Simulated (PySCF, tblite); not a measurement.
# ICl: electronic excitations, changes of charge, part 2 of 3

tblite 0.8.0 and PySCF 2.14.0. Atoms count from 0. Earlier steps stand in the parts before.

## 13. Single point (ICl+ (doublet), Cl[I+]): wB97X-D3(BJ)/ma-def2-TZVP

Geometry: PBE0-D3(BJ)/ma-def2-SVP.

What the job is given:

```
{"job": {"kind": "sp", "xc": "wB97X", "basis": "ma-def2-TZVP", "d3": "d3bj", "grid": 2}, "charge": 1, "multiplicity": 2}
Cl     1.141755    -0.011399    -0.011378
I     -1.130650     0.016447    -0.045238
```

The program printed:

```text
final grid: 25792 points
cycle   1  E = -757.6242991815  dE = -2.181e-02  |g| = 1.108e-01  |ddm| = 4.883e-01
cycle   2  E = -757.6263457325  dE = -2.047e-03  |g| = 8.082e-02  |ddm| = 2.172e-01
cycle   3  E = -757.6284605720  dE = -2.115e-03  |g| = 1.148e-02  |ddm| = 8.192e-02
cycle   4  E = -757.6285322620  dE = -7.169e-05  |g| = 4.463e-03  |ddm| = 1.330e-02
cycle   5  E = -757.6285602939  dE = -2.803e-05  |g| = 2.243e-03  |ddm| = 8.407e-03
cycle   6  E = -757.6285712123  dE = -1.092e-05  |g| = 1.312e-03  |ddm| = 4.517e-03
cycle   7  E = -757.6285817911  dE = -1.058e-05  |g| = 7.175e-04  |ddm| = 6.825e-03
cycle   8  E = -757.6285850520  dE = -3.261e-06  |g| = 1.124e-04  |ddm| = 5.789e-03
cycle   9  E = -757.6285850877  dE = -3.573e-08  |g| = 4.253e-05  |ddm| = 4.373e-04
cycle  10  E = -757.6285850910  dE = -3.267e-09  |g| = 1.242e-05  |ddm| = 1.269e-04
converged SCF energy = -757.6285850910
```

Run time: 5.8 s. Hardware: 1 thread of Intel Xeon Platinum 8259CL at 2.50GHz, shared host.

## 14. Single point (ICl− (doublet)): wB97X-D3(BJ)/ma-def2-TZVP

Geometry: PBE0-D3(BJ)/ma-def2-SVP, that of another charge or spin state.

What the job is given:

```
{"job": {"kind": "sp", "xc": "wB97X", "basis": "ma-def2-TZVP", "d3": "d3bj", "grid": 2}, "charge": -1, "multiplicity": 2}
Cl     1.182195    -0.006192    -0.005242
I     -1.176643     0.008683    -0.023078
```

The program printed:

```text
final grid: 25792 points
cycle   1  E = -758.0615040721  dE = -2.054e-02  |g| = 1.462e-01  |ddm| = 5.759e-01
cycle   2  E = -758.0652075854  dE = -3.704e-03  |g| = 1.189e-01  |ddm| = 4.094e-01
cycle   3  E = -758.0693520098  dE = -4.144e-03  |g| = 1.304e-02  |ddm| = 1.078e-01
cycle   4  E = -758.0694168958  dE = -6.489e-05  |g| = 3.431e-03  |ddm| = 2.340e-02
cycle   5  E = -758.0694414238  dE = -2.453e-05  |g| = 1.064e-03  |ddm| = 2.724e-02
cycle   6  E = -758.0694462159  dE = -4.792e-06  |g| = 4.915e-04  |ddm| = 1.308e-02
cycle   7  E = -758.0694468281  dE = -6.122e-07  |g| = 1.995e-04  |ddm| = 3.527e-03
cycle   8  E = -758.0694469576  dE = -1.295e-07  |g| = 2.983e-05  |ddm| = 2.173e-03
cycle   9  E = -758.0694469596  dE = -2.029e-09  |g| = 9.852e-06  |ddm| = 3.732e-04
converged SCF energy = -758.0694469596
```

Run time: 3.2 s. Hardware: 1 thread of Intel Xeon Platinum 8259CL at 2.50GHz, shared host.

## 15. Geometry optimisation with GFN2-xTB

This step treats ICl− (doublet), labelled `[Cl].[I-]` (the label fixes atoms and charge, not where charge and spin sit).

What the job is given:

```
{"job": {"kind": "relax", "xc": "GFN2-xTB", "basis": "xTB"}, "charge": -1, "multiplicity": 2}
Cl     1.198400    -0.012300    -0.010500
I     -1.187400     0.017300    -0.046100
```

The program printed:

```text
step      E/eV     max force
  0    -233.11721    5.191
  1    -233.72712    3.138
  2    -234.18301    1.084
  3    -234.27159    0.439
  4    -234.29439    0.137
  5    -234.29740    0.030
  6    -234.29757    0.003
```

Along the way:

```tsv
step	energy from step 0 (eV)	largest force (eV/Å)
0	0.0000	5.1910
1	-0.6099	3.1376
2	-1.0658	1.0842
3	-1.1544	0.4391
4	-1.1772	0.1370
5	-1.1802	0.0300
6	-1.1804	0.0030
```

The bond:

```tsv
bond	before (Å)	after (Å)	change (Å)
Cl0–I1	2.386	3.010	+0.623
```

The final coordinates are the input of the step that follows.

## 16. Harmonic vibrations with GFN2-xTB

What the job is given:

```
{"job": {"kind": "ir", "xc": "GFN2-xTB", "basis": "xTB"}, "charge": -1, "multiplicity": 2}
Cl     1.510084    -0.016182    -0.005877
I     -1.499019     0.021210    -0.050740
```

The program printed:

```text
mode    cm-1     km/mol
  1     158.3     15.07
ZPE 0.947  H(298)-E 11.275  G(298)-E -67.359 kJ/mol  S 263.74 J/(mol K)
```

The strongest bands and the atoms that carry them (share of the mass-weighted mode):

```tsv
cm⁻¹	km/mol	atoms
158	15.1	Cl0 78 %, I1 22 %
```

## 17. Relaxing the molecule at PBE0-D3(BJ)/ma-def2-SVP

This step treats ICl− (doublet), labelled `[Cl].[I-]` (the label fixes atoms and charge, not where charge and spin sit).

What the job is given:

```
{"job": {"xc": "PBE0", "basis": "ma-def2-SVP", "d3": "d3bj", "grid": 1, "kind": "geom"}, "charge": -1, "multiplicity": 2}
Cl     1.182195    -0.006192    -0.005242
I     -1.176643     0.008683    -0.023078
```

The program printed:

```text
step   0  E = -757.67937937  max force = 0.100469
step   1  E = -757.70549185  max force = 0.043496
step   2  E = -757.71410549  max force = 0.018569
step   3  E = -757.71669188  max force = 0.006819
step   4  E = -757.71718445  max force = 0.001980
step   5  E = -757.71722836  max force = 0.000324
step   6  E = -757.71722789  max force = 0.000019
optimisation converged
```

Wall time 20 s (1 thread of Intel Xeon Platinum 8259CL at 2.50GHz, shared host).

Step by step:

```tsv
step	energy from step 0 (eV)	largest force component (eV/Å)
0	0.0000	5.1663
1	-0.7106	2.2367
2	-0.9449	0.9549
3	-1.0153	0.3506
4	-1.0287	0.1018
5	-1.0299	0.0167
6	-1.0299	0.0010
```

The bond:

```tsv
bond	before (Å)	after (Å)	change (Å)
Cl0–I1	2.359	2.924	+0.565
```

The next job starts from the end point, and lists it.

```tsv
at the end point	value
point group (found at 0.08 Å tolerance)	Cinfv
rotational constants (GHz, main isotopes)	2.156, 2.156
⟨S²⟩	0.753
```

## 18. Harmonic vibrations (ICl− (doublet), [Cl].[I-]): PBE0-D3(BJ)/ma-def2-SVP

What the job is given:

```
{"job": {"xc": "PBE0", "basis": "ma-def2-SVP", "d3": "d3bj", "grid": 2, "kind": "hessian"}, "charge": -1, "multiplicity": 2}
Cl     1.464594    -0.009428    -0.001375
I     -1.459040     0.011919    -0.026946
```

The program printed:

```text
coarse grid: 14344 points
cycle   1  E = -755.9812538526  dE = -2.985e+01  |g| = 2.075e+00  |ddm| = 6.039e+00
cycle   2  E = -753.3138856898  dE =  2.667e+00  |g| = 2.132e+00  |ddm| = 6.687e+00
cycle   3  E = -757.2386081871  dE = -3.925e+00  |g| = 7.000e-01  |ddm| = 5.216e+00
cycle   4  E = -757.5908337797  dE = -3.522e-01  |g| = 4.058e-01  |ddm| = 1.772e+00
cycle   5  E = -757.7041184429  dE = -1.133e-01  |g| = 1.163e-01  |ddm| = 6.113e-01
cycle   6  E = -757.7158876437  dE = -1.177e-02  |g| = 2.356e-02  |ddm| = 2.245e-01
cycle   7  E = -757.7167688024  dE = -8.812e-04  |g| = 2.400e-02  |ddm| = 9.261e-02
cycle   8  E = -757.7171649274  dE = -3.961e-04  |g| = 8.616e-03  |ddm| = 3.276e-02
cycle   9  E = -757.7172252571  dE = -6.033e-05  |g| = 1.685e-03  |ddm| = 1.918e-02
cycle  10  E = -757.7172277400  dE = -2.483e-06  |g| = 3.755e-04  |ddm| = 3.015e-03
final grid: 25792 points
cycle  11  E = -757.7173345242  dE = -1.768e-08  |g| = 4.288e-04  |ddm| = 1.296e-03
cycle  12  E = -757.7173343998  dE =  1.244e-07  |g| = 5.970e-04  |ddm| = 1.488e-03
cycle  13  E = -757.7173346642  dE = -2.644e-07  |g| = 6.116e-05  |ddm| = 8.981e-04
cycle  14  E = -757.7173346664  dE = -2.235e-09  |g| = 1.161e-05  |ddm| = 8.000e-05
cycle  15  E = -757.7173346666  dE = -1.588e-10  |g| = 5.652e-06  |ddm| = 3.410e-05
cycle  16  E = -757.7173346666  dE = -2.558e-11  |g| = 8.848e-07  |ddm| = 9.787e-06
converged SCF energy = -757.7173346666

mode    cm-1
  1     171.6
ZPE 1.026  H(298)-E 11.295  G(298)-E -67.023 kJ/mol  S 262.68 J/(mol K)
```

Wall time 27 s (1 thread of Intel Xeon Platinum 8259CL at 2.50GHz, shared host); peak memory 0.65 GiB.

Zero-point energy 1.03 kJ/mol (xTB gave 0.95).

## 19. Single point (ICl): wB97X-D3(BJ)/ma-def2-TZVP

Geometry: PBE0-D3(BJ)/ma-def2-SVP, that of another charge or spin state.

What the job is given:

```
{"job": {"kind": "sp", "xc": "wB97X", "basis": "ma-def2-TZVP", "d3": "d3bj", "grid": 2}, "charge": 0, "multiplicity": 1}
Cl     1.464594    -0.009428    -0.001375
I     -1.459040     0.011919    -0.026946
```

The program printed:

```text
coarse grid: 14344 points
cycle   1  E = -755.9738435590  dE = -4.056e+01  |g| = 3.183e+00  |ddm| = 1.882e+01
cycle   2  E = -753.2786860563  dE =  2.695e+00  |g| = 3.677e+00  |ddm| = 8.704e+00
cycle   3  E = -757.3380205919  dE = -4.059e+00  |g| = 9.203e-01  |ddm| = 5.983e+00
cycle   4  E = -757.5641480961  dE = -2.261e-01  |g| = 1.025e+00  |ddm| = 2.474e+00
cycle   5  E = -757.7876628585  dE = -2.235e-01  |g| = 5.371e-01  |ddm| = 5.835e-01
cycle   6  E = -757.9079637312  dE = -1.203e-01  |g| = 2.554e-01  |ddm| = 5.016e-01
cycle   7  E = -757.9488721505  dE = -4.091e-02  |g| = 7.565e-02  |ddm| = 4.320e-01
cycle   8  E = -757.9509610372  dE = -2.089e-03  |g| = 3.734e-02  |ddm| = 1.147e-01
cycle   9  E = -757.9514764705  dE = -5.154e-04  |g| = 1.062e-02  |ddm| = 5.703e-02
cycle  10  E = -757.9515669223  dE = -9.045e-05  |g| = 2.988e-03  |ddm| = 2.752e-02
cycle  11  E = -757.9515722063  dE = -5.284e-06  |g| = 5.139e-04  |ddm| = 7.138e-03
final grid: 25792 points
cycle  12  E = -757.9516753902  dE = -9.645e-08  |g| = 4.474e-04  |ddm| = 1.324e-03
cycle  13  E = -757.9516753920  dE = -1.786e-09  |g| = 4.659e-04  |ddm| = 8.474e-04
cycle  14  E = -757.9516754453  dE = -5.330e-08  |g| = 4.704e-05  |ddm| = 4.732e-04
cycle  15  E = -757.9516754462  dE = -9.150e-10  |g| = 1.917e-05  |ddm| = 6.224e-05
converged SCF energy = -757.9516754462
```

It took 3.2 s on 1 thread of Intel Xeon Platinum 8259CL at 2.50GHz, shared host.

## 20. Single point (ICl− (doublet), [Cl].[I-]): wB97X-D3(BJ)/ma-def2-TZVP

Geometry: PBE0-D3(BJ)/ma-def2-SVP.

What the job is given:

```
{"job": {"kind": "sp", "xc": "wB97X", "basis": "ma-def2-TZVP", "d3": "d3bj", "grid": 2}, "charge": -1, "multiplicity": 2}
Cl     1.464594    -0.009428    -0.001375
I     -1.459040     0.011919    -0.026946
```

The program printed:

```text
final grid: 25792 points
cycle   1  E = -758.0943029756  dE = -2.415e-02  |g| = 1.358e-01  |ddm| = 4.800e-01
cycle   2  E = -758.0978857487  dE = -3.583e-03  |g| = 9.795e-02  |ddm| = 2.467e-01
cycle   3  E = -758.1004433015  dE = -2.558e-03  |g| = 1.103e-02  |ddm| = 7.429e-02
cycle   4  E = -758.1004847688  dE = -4.147e-05  |g| = 3.274e-03  |ddm| = 1.165e-02
cycle   5  E = -758.1004947624  dE = -9.994e-06  |g| = 6.231e-04  |ddm| = 9.102e-03
cycle   6  E = -758.1004955636  dE = -8.013e-07  |g| = 2.100e-04  |ddm| = 2.847e-03
cycle   7  E = -758.1004956491  dE = -8.549e-08  |g| = 1.041e-04  |ddm| = 5.785e-04
cycle   8  E = -758.1004956854  dE = -3.631e-08  |g| = 5.008e-05  |ddm| = 4.161e-04
cycle   9  E = -758.1004956955  dE = -1.005e-08  |g| = 2.171e-05  |ddm| = 2.231e-04
cycle  10  E = -758.1004956973  dE = -1.801e-09  |g| = 8.495e-06  |ddm| = 1.045e-04
converged SCF energy = -758.1004956973
```

Run time: 5.8 s. Hardware: 1 thread of Intel Xeon Platinum 8259CL at 2.50GHz, shared host.

## 21. Electronic excitations: TDDFT B3LYP/def2-SVPD

What the job is given:

```
{"job": {"kind": "uv", "xc": "B3LYP", "basis": "def2-SVPD", "nstates": 6, "ntriplets": 0}, "charge": 0, "multiplicity": 1}
Cl     1.182195    -0.006192    -0.005242
I     -1.176643     0.008683    -0.023078
```

Level: TDDFT B3LYP/def2-SVPD, vertical, gas phase, core orbitals frozen in the response.

The program printed:

```text
coarse grid: 14344 points
cycle   1  E = -755.7296751693  dE = -2.911e+01  |g| = 3.212e+00  |ddm| = 8.888e+00
cycle   2  E = -751.0695548135  dE =  4.660e+00  |g| = 3.666e+00  |ddm| = 9.307e+00
cycle   3  E = -756.9236780052  dE = -5.854e+00  |g| = 1.461e+00  |ddm| = 6.688e+00
cycle   4  E = -757.7284779233  dE = -8.048e-01  |g| = 6.509e-01  |ddm| = 2.495e+00
cycle   5  E = -757.8458862600  dE = -1.174e-01  |g| = 2.354e-01  |ddm| = 9.657e-01
cycle   6  E = -757.8607159389  dE = -1.483e-02  |g| = 8.434e-02  |ddm| = 3.223e-01
cycle   7  E = -757.8632727193  dE = -2.557e-03  |g| = 2.239e-02  |ddm| = 1.414e-01
cycle   8  E = -757.8634387288  dE = -1.660e-04  |g| = 2.746e-03  |ddm| = 3.332e-02
cycle   9  E = -757.8634410137  dE = -2.285e-06  |g| = 7.075e-04  |ddm| = 3.856e-03
final grid: 25792 points
cycle  10  E = -757.8634044197  dE =  1.919e-07  |g| = 1.017e-03  |ddm| = 2.241e-03
cycle  11  E = -757.8634036965  dE =  7.232e-07  |g| = 1.764e-03  |ddm| = 3.544e-03
cycle  12  E = -757.8634048276  dE = -1.131e-06  |g| = 9.801e-05  |ddm| = 2.228e-03
cycle  13  E = -757.8634048305  dE = -2.930e-09  |g| = 1.285e-05  |ddm| = 1.437e-04
cycle  14  E = -757.8634048305  dE = -5.207e-11  |g| = 7.630e-07  |ddm| = 1.377e-05
converged SCF energy = -757.8634048305

Static polarisability (au): isotropic 49.927, principal 41.721 41.721 66.341

Singlet excitations
state   eV       nm        f      main configurations
  1   2.4069    515.1   0.00071   H-1->L 0.98
  2   2.4069    515.1   0.00071   H->L 0.98
  3   4.6393    267.2   0.00076   H-2->L 0.98
  4   4.6393    267.2   0.00076   H-3->L 0.98
  5   7.0259    176.5   0.06941   H-1->L+1 0.97
  6   7.0260    176.5   0.06937   H->L+1 0.97
```

Wall time 3.3 s (1 thread of Intel Xeon Platinum 8259CL at 2.50GHz, shared host).

The orbitals next to the gap, with their largest atomic shares:

```tsv
orbital	eV	atoms
HOMO−3	-10.04	Cl0 75 %, I1 25 %
HOMO−2	-10.04	Cl0 75 %, I1 25 %
HOMO−1	-7.69	I1 74 %, Cl0 26 %
HOMO	-7.69	I1 74 %, Cl0 26 %
LUMO	-4.13	I1 61 %, Cl0 39 %
LUMO+1	0.30	I1 77 %, Cl0 23 %
LUMO+2	0.79	I1 87 %, Cl0 13 %
```

With each of the 6 states as a Gaussian band of 0.4 eV half-width at 1/e, the curve within the window shown has maxima at 515 nm (ε 57), 267 nm (ε 62), 176 nm (ε 5,600) L/(mol cm). Beyond the last state computed it falls off for lack of states. The curve at chosen wavelengths:

(nm, ε (L/mol/cm)): (169, 3201), (190, 1115), (210, 2), (231, 2), (252, 38), (272, 59), (293, 21), (313, 3), (334, 0), (355, 0), (375, 0), (396, 2), (417, 8), (437, 18), (458, 33), (479, 47), (499, 55), (520, 57), (541, 53), (561, 45), (582, 36), (602, 27), (623, 19), (644, 13), (664, 9), (685, 6)

Further results of this job:

```tsv
property	computed
dipole moment (D)	1.27
polarisability (Å³)	7.40
HOMO–LUMO gap (eV)	3.56
−ε(HOMO) (eV)	7.69
```

## 22. Single point (ICl): PBE-D3(BJ)/ma-def2-SVP

Geometry: PBE0-D3(BJ)/ma-def2-SVP.

What the job is given:

```
{"job": {"kind": "sp", "xc": "PBE", "basis": "ma-def2-SVP", "d3": "d3bj", "grid": 2}, "charge": 0, "multiplicity": 1}
Cl     1.182195    -0.006192    -0.005242
I     -1.176643     0.008683    -0.023078
```

The program printed:

```text
coarse grid: 14344 points
cycle   1  E = -754.8544656403  dE = -2.827e+01  |g| = 3.485e+00  |ddm| = 9.229e+00
cycle   2  E = -750.1444292703  dE =  4.710e+00  |g| = 4.273e+00  |ddm| = 1.059e+01
cycle   3  E = -756.9618948857  dE = -6.817e+00  |g| = 1.148e+00  |ddm| = 7.591e+00
cycle   4  E = -757.2443881011  dE = -2.825e-01  |g| = 9.173e-01  |ddm| = 2.636e+00
cycle   5  E = -757.5375719161  dE = -2.932e-01  |g| = 2.228e-01  |ddm| = 1.196e+00
cycle   6  E = -757.5476830658  dE = -1.011e-02  |g| = 1.289e-01  |ddm| = 3.892e-01
cycle   7  E = -757.5533511340  dE = -5.668e-03  |g| = 2.242e-02  |ddm| = 1.659e-01
cycle   8  E = -757.5534787082  dE = -1.276e-04  |g| = 3.636e-03  |ddm| = 3.129e-02
cycle   9  E = -757.5534833313  dE = -4.623e-06  |g| = 1.228e-03  |ddm| = 5.644e-03
final grid: 25792 points
cycle  10  E = -757.5534456691  dE =  7.648e-07  |g| = 1.962e-03  |ddm| = 4.119e-03
cycle  11  E = -757.5534413421  dE =  4.327e-06  |g| = 4.036e-03  |ddm| = 7.841e-03
cycle  12  E = -757.5534468385  dE = -5.496e-06  |g| = 3.855e-04  |ddm| = 5.658e-03
cycle  13  E = -757.5534468989  dE = -6.040e-08  |g| = 4.210e-05  |ddm| = 5.818e-04
cycle  14  E = -757.5534468994  dE = -4.998e-10  |g| = 2.232e-06  |ddm| = 4.857e-05
converged SCF energy = -757.5534468994
```

It took 3.1 s on 1 thread of Intel Xeon Platinum 8259CL at 2.50GHz, shared host.

(Continued in part 3 of 3.)
